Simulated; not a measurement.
## Nudged elastic band run: ClH₄NSi

The input (input.yaml):

```yaml
crystal:
  periodic: [false, false, false]
  atoms:
    - { symbol: Si, position_ang: [0.089478, 0.076879, 0.229404] }
    - { symbol: H, position_ang: [0.113167, 0.235241, 1.719553] }
    - { symbol: Cl, position_ang: [2.078775, -0.047555, -0.369365] }
    - { symbol: "N", position_ang: [-0.804153, 1.376455, -0.428331] }
    - { symbol: H, position_ang: [-1.111926, 1.347198, -1.404606] }
    - { symbol: H, position_ang: [-0.630832, 2.336149, -0.116234] }
    - { symbol: H, position_ang: [-0.566311, -1.194868, -0.217722] }
basis:
  gaussian: { orbitals: def2-SVP }
hamiltonian:
  xc: lda
neb:
  order_check: false
  images: 9
  f_tol: 0.05
  max_iterations: 60
  final_atoms:
    - { symbol: Si, position_ang: [-0.51406796, 0.13716457, 0.48862355] }
    - { symbol: H, position_ang: [1.24686684, 0.05841021, 1.17786949] }
    - { symbol: Cl, position_ang: [2.41707231, -0.25725732, 0.46709742] }
    - { symbol: "N", position_ang: [-0.97811364, 1.43394615, -0.52095956] }
    - { symbol: H, position_ang: [-1.28824358, 1.35160862, -1.49540412] }
    - { symbol: H, position_ang: [-0.91475173, 2.41018379, -0.21233403] }
    - { symbol: H, position_ang: [-0.80056425, -1.00455701, -0.49219377] }
  initial_path:
    images:
      - { positions_ang: [[0.089478, 0.076879, 0.229404], [0.113167, 0.235241, 1.719553], [2.078775, -0.047555, -0.369365], [-0.804153, 1.376455, -0.428331], [-1.111926, 1.347198, -1.404606], [-0.630832, 2.336149, -0.116234], [-0.566311, -1.194868, -0.217722]] }
      - { positions_ang: [[0.07167519, 0.06147097, 0.18316109], [0.22266249, 0.18726497, 1.67988048], [2.11586497, -0.03799424, -0.18548342], [-0.81478286, 1.39838805, -0.46350524], [-1.26492373, 1.36394968, -1.30141352], [-0.57218962, 2.3504337, -0.22714708], [-0.59010844, -1.19401415, -0.27279331]] }
      - { positions_ang: [[0.05387238, 0.04606295, 0.13691818], [0.33215799, 0.13928895, 1.64020796], [2.15295494, -0.02843348, -0.00160184], [-0.82541272, 1.42032111, -0.49867949], [-1.41792147, 1.38070137, -1.19822103], [-0.51354724, 2.3647184, -0.33806015], [-0.61390588, -1.19316029, -0.32786462]] }
      - { positions_ang: [[0.03606958, 0.03065492, 0.09067526], [0.44165348, 0.09131292, 1.60053543], [2.19004491, -0.01887272, 0.18227973], [-0.83604258, 1.44225416, -0.53385373], [-1.5709192, 1.39745305, -1.09502855], [-0.45490486, 2.3790031, -0.44897323], [-0.63770333, -1.19230644, -0.38293593]] }
      - { positions_ang: [[0.01826677, 0.0152469, 0.04443235], [0.55114898, 0.0433369, 1.56086291], [2.22713487, -0.00931196, 0.36616131], [-0.84667244, 1.46418722, -0.56902797], [-1.72391693, 1.41420473, -0.99183606], [-0.39626248, 2.3932878, -0.55988631], [-0.66150077, -1.19145259, -0.43800724]] }
      - { positions_ang: [[0.00046396, -0.00016113, -0.00181056], [0.66064447, -0.00463913, 1.52119039], [2.26422484, 0.0002488, 0.55004289], [-0.8573023, 1.48612027, -0.60420221], [-1.87691467, 1.43095642, -0.88864358], [-0.3376201, 2.4075725, -0.67079938], [-0.68529821, -1.19059873, -0.49307854]] }
      - { positions_ang: [[-0.10244242, 0.02730401, 0.09627626], [0.77788895, 0.00797074, 1.45252621], [2.29479434, -0.05125243, 0.5334538], [-0.88146457, 1.47568545, -0.58755368], [-1.75918045, 1.41508686, -1.00999568], [-0.45304642, 2.40809476, -0.57910631], [-0.70835142, -1.15339039, -0.49290159]] }
      - { positions_ang: [[-0.20534881, 0.05476915, 0.19436309], [0.89513342, 0.02058061, 1.38386203], [2.32536383, -0.10275365, 0.5168647], [-0.90562684, 1.46525062, -0.57090515], [-1.64144623, 1.3992173, -1.13134779], [-0.56847275, 2.40861702, -0.48741324], [-0.73140463, -1.11618205, -0.49272464]] }
      - { positions_ang: [[-0.30825519, 0.08223429, 0.29244991], [1.0123779, 0.03319048, 1.31519785], [2.35593332, -0.15425488, 0.50027561], [-0.9297891, 1.4548158, -0.55425662], [-1.52371201, 1.38334774, -1.2526999], [-0.68389908, 2.40913927, -0.39572017], [-0.75445784, -1.0789737, -0.49254768]] }
      - { positions_ang: [[-0.41116157, 0.10969943, 0.39053673], [1.12962237, 0.04580035, 1.24653367], [2.38650282, -0.2057561, 0.48368652], [-0.95395137, 1.44438097, -0.53760809], [-1.4059778, 1.36747818, -1.37405201], [-0.7993254, 2.40966153, -0.3040271], [-0.77751105, -1.04176536, -0.49237073]] }
      - { positions_ang: [[-0.51406796, 0.13716457, 0.48862355], [1.24686684, 0.05841021, 1.17786949], [2.41707231, -0.25725732, 0.46709742], [-0.97811364, 1.43394615, -0.52095956], [-1.28824358, 1.35160862, -1.49540412], [-0.91475173, 2.41018379, -0.21233403], [-0.80056425, -1.00455701, -0.49219377]] }
```

Launched with:

```bash
$ dft run input.yaml --threads 1 --pin off --max-ram 2048MiB --backend cpu --events-out ev --progress --plain --runs-dir out
```

Output, in part (warnings, iteration lines, the closing report on the highest movable image, with atoms numbered from 0):

```
NEB end point (image 0): max|allowed force component| = 2.309e-2 eV/Å (the criterion of neb.relax_end_points is 1.000e-2)
NEB end point (image 10): max|allowed force component| = 1.752e-2 eV/Å (the criterion of neb.relax_end_points is 1.000e-2)
NEB iter   1: max|band force component| = 5.487e0 eV/Å  barrier→ = 2.9862 eV  barrier← = 0.6263 eV  Δτ_max = 0.2000 Å  (287 SCF iters)
NEB iter   2: max|band force component| = 1.759e0 eV/Å  barrier→ = 2.4738 eV  barrier← = 0.1139 eV  Δτ_max = 0.2000 Å  (276 SCF iters)
NEB iter   3: max|band force component| = 2.158e0 eV/Å  barrier→ = 2.4038 eV  barrier← = 0.0439 eV  Δτ_max = 0.1021 Å  (259 SCF iters)
NEB iter   4: max|band force component| = 1.416e0 eV/Å  barrier→ = 2.3917 eV  barrier← = 0.0318 eV  Δτ_max = 0.2000 Å  (250 SCF iters)
NEB iter   5: max|band force component| = 8.235e-1 eV/Å  barrier→ = 2.3878 eV  barrier← = 0.0279 eV  Δτ_max = 0.1989 Å  (255 SCF iters)
NEB iter   6: max|band force component| = 8.023e-1 eV/Å  barrier→ = 2.3783 eV  barrier← = 0.0184 eV  Δτ_max = 0.1937 Å  (269 SCF iters)
NEB iter   7: max|band force component| = 6.141e-1 eV/Å  barrier→ = 2.3745 eV  barrier← = 0.0146 eV  Δτ_max = 0.1603 Å  (260 SCF iters)
NEB iter   8: max|band force component| = 9.609e-1 eV/Å  barrier→ = 2.3780 eV  barrier← = 0.0181 eV  Δτ_max = 0.0191 Å  (257 SCF iters)
NEB iter   9: max|band force component| = 2.445e-1 eV/Å  barrier→ = 2.3760 eV  barrier← = 0.0161 eV  CI = image 8  Δτ_max = 0.0324 Å  (251 SCF iters)
NEB iter  10: max|band force component| = 8.382e-2 eV/Å  barrier→ = 2.3781 eV  barrier← = 0.0182 eV  CI = image 8  Δτ_max = 0.0234 Å  (246 SCF iters)
NEB iter  11: max|band force component| = 5.537e-2 eV/Å  barrier→ = 2.3787 eV  barrier← = 0.0188 eV  CI = image 8  Δτ_max = 0.0117 Å  (239 SCF iters)
NEB iter  12: max|band force component| = 2.812e-2 eV/Å  barrier→ = 2.3786 eV  barrier← = 0.0187 eV  CI = image 8  Δτ_max = 0.0000 Å  (468 SCF iters)
Total energy: -21862.20727939 eV, -803.4212987812 hartree
Atom 0 at    -0.429709     0.125268     0.472022 Å, force     0.023817    -0.005611    -0.006103 eV/Å
Atom 1 at     1.075931     0.112507     1.244061 Å, force     0.004333     0.000307    -0.009690 eV/Å
Atom 2 at     2.247371    -0.224783     0.303703 Å, force    -0.021663     0.004556     0.012236 eV/Å
Atom 3 at    -0.929463     1.429359    -0.503741 Å, force    -0.005326    -0.002308    -0.005446 eV/Å
Atom 4 at    -1.207091     1.347090    -1.487662 Å, force     0.000660     0.004942     0.011905 eV/Å
Atom 5 at    -0.863132     2.402504    -0.189525 Å, force     0.002130    -0.002924    -0.003951 eV/Å
Atom 6 at    -0.725709    -1.062447    -0.426158 Å, force    -0.003951     0.001038     0.001050 eV/Å
Dipole moment:    -0.553591     0.405327    -0.212743 e Å
```

The run converged. A vibrational analysis at the climbing image gives one clearly imaginary mode, 300i cm⁻¹: a first-order saddle point. The orbitals stay closed-shell, which can raise the energy where a bond breaks towards radicals; this wasn't checked here.

Final band (atoms are numbered from 1 in the order of the input):

```tsv
image	path coordinate (Å)	energy (eV)	Si1–Cl3 (Å)	H2–Cl3 (Å)
0	0.00	0.00	2.08	2.88
1	0.20	0.03	2.08	2.80
2	0.41	0.16	2.09	2.63
3	0.61	0.43	2.12	2.43
4	0.82	0.88	2.19	2.23
5	1.02	1.47	2.30	2.04
6	1.23	2.00	2.44	1.88
7	1.43	2.30	2.57	1.71
8	1.64	2.38	2.71	1.54
9	1.82	2.37	2.85	1.44
10	2.01	2.36	2.96	1.41
```

Run time: 3 min on 1 thread of Arm Neoverse N1, on a shared host, peak memory 0.12 GiB.
